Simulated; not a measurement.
A first try at a rigid scan of one bond length of B2H6Si, SMILES BB[SiH3], using the program through its Python package.

The cells in order, each with its output:

```python
import dft as az
import numpy as np
```

```python
GEOMETRY = """
B    -1.19370    0.81150   -0.85050
B     0.23420    0.72010   -0.13200
Si    0.74360   -0.95540    0.66160
H    -1.90010   -0.05930   -0.89870
H    -1.56470    1.87360   -1.37000
H     0.96680    1.66740   -0.10170
H     0.81680   -2.00660   -0.34790
H     2.15980   -0.79700    1.24570
H    -0.17420   -1.30060    1.77630
"""

geometry = az.Crystal.molecule()
for line in GEOMETRY.strip().splitlines():
    symbol, *xyz = line.split()
    geometry = geometry.atom(symbol, [float(v) for v in xyz])
```

```python
symbols = [site.symbol for site in geometry.cartesian_sites]
start = np.array([site.position_ang for site in geometry.cartesian_sites])
axis = (start[0] - start[1]) / np.linalg.norm(start[0] - start[1])
moving = [0, 3, 4]
lengths, energies = [1.409, 1.473, 1.537, 1.601, 1.665, 1.729, 1.793, 1.889], []
for length in lengths:
    xyz = start.copy()
    xyz[moving] += (length - np.linalg.norm(start[0] - start[1])) * axis
    point = az.Crystal.molecule()
    for symbol, place in zip(symbols, xyz):
        point = point.atom(symbol, place.tolist())
    base = (
        point.calculation()
        .basis(gaussian="cc-pVDZ")  # the orbital basis, by name
        .functional("b3lyp")
    )
    data = base.run(outdir="tmp", threads=1).report
    energies.append(data["free_energy_ev"])
    print(f"r = {length:6.3f} A  E = {energies[-1]:.5f} eV  <S^2> = {abs(data['mean_field']['state']['spin_squared']):.3f}")
```

    Traceback (most recent call last):
      File "<cell 3>", line 17, in <module>
        data = base.run(outdir="tmp", threads=1).report
               ~~~~~~~~^^^^^^^^^^^^^^^^^^^^^^^^^
    TypeError: Calculation.run() got an unexpected keyword argument 'outdir'

What is wrong, and how is it mended?

The fault: run() has no such keyword. Mended:

```diff
--- before
+++ after
@@
     )
-    data = base.run(outdir="tmp", threads=1).report
+    data = base.run(threads=1).report
     energies.append(data["free_energy_ev"])
```

Notebook, run cell by cell (the value of a cell's last expression is shown):

(earlier cells as before)

```python
symbols = [site.symbol for site in geometry.cartesian_sites]
start = np.array([site.position_ang for site in geometry.cartesian_sites])
axis = (start[0] - start[1]) / np.linalg.norm(start[0] - start[1])
moving = [0, 3, 4]
lengths, energies = [1.409, 1.473, 1.537, 1.601, 1.665, 1.729, 1.793, 1.889], []
for length in lengths:
    xyz = start.copy()
    xyz[moving] += (length - np.linalg.norm(start[0] - start[1])) * axis
    point = az.Crystal.molecule()
    for symbol, place in zip(symbols, xyz):
        point = point.atom(symbol, place.tolist())
    base = (
        point.calculation()
        .basis(gaussian="cc-pVDZ")  # the orbital basis, by name
        .functional("b3lyp")
    )
    data = base.run(threads=1).report
    energies.append(data["free_energy_ev"])
    print(f"r = {length:6.3f} A  E = {energies[-1]:.5f} eV  <S^2> = {abs(data['mean_field']['state']['spin_squared']):.3f}")
```

    r =  1.409 A  E = -9324.06798 eV  <S^2> = 0.000
    r =  1.473 A  E = -9324.73799 eV  <S^2> = 0.000
    r =  1.537 A  E = -9325.19815 eV  <S^2> = 0.000
    r =  1.601 A  E = -9325.49589 eV  <S^2> = 0.000
    r =  1.665 A  E = -9325.66829 eV  <S^2> = 0.000
    r =  1.729 A  E = -9325.74434 eV  <S^2> = 0.000
    r =  1.793 A  E = -9325.74666 eV  <S^2> = 0.000
    r =  1.889 A  E = -9325.64953 eV  <S^2> = 0.000

```python
# quartic fit about the minimum
fit = np.polynomial.Polynomial.fit(lengths, np.array(energies) - min(energies), 4).convert()
roots = [r.real for r in fit.deriv().roots() if abs(r.imag) < 1e-9 and fit.deriv(2)(r.real) > 0]
r_e = min(roots, key=lambda r: abs(r - lengths[int(np.argmin(energies))]))
print(f"minimum of the fit at {r_e:.4f} A, force constant {fit.deriv(2)(r_e):.2f} eV/A^2")
```

    minimum of the fit at 1.7637 A, force constant 15.22 eV/A^2

Caveats:
- Total energies depend on the basis set; only differences at equal settings carry meaning.
- The rest of the molecule is held rigid at a force-field or estimated start geometry, and the basis set is modest; single-reference methods fail as a bond breaks.
- b3lyp holds the VWN-RPA fit, as in Gaussian; the form of ORCA and Turbomole is b3lyp5.
- The orbitals are restricted, so S² is zero by construction.
- Toward dissociation an unrestricted state can lie under the restricted one, by tenths of an eV for polar bonds under a functional and by 1 to 2 eV or more for others.
- It ran for 13 s on 1 thread of Arm Neoverse V1 (shared host), peak memory 0.21 GiB.
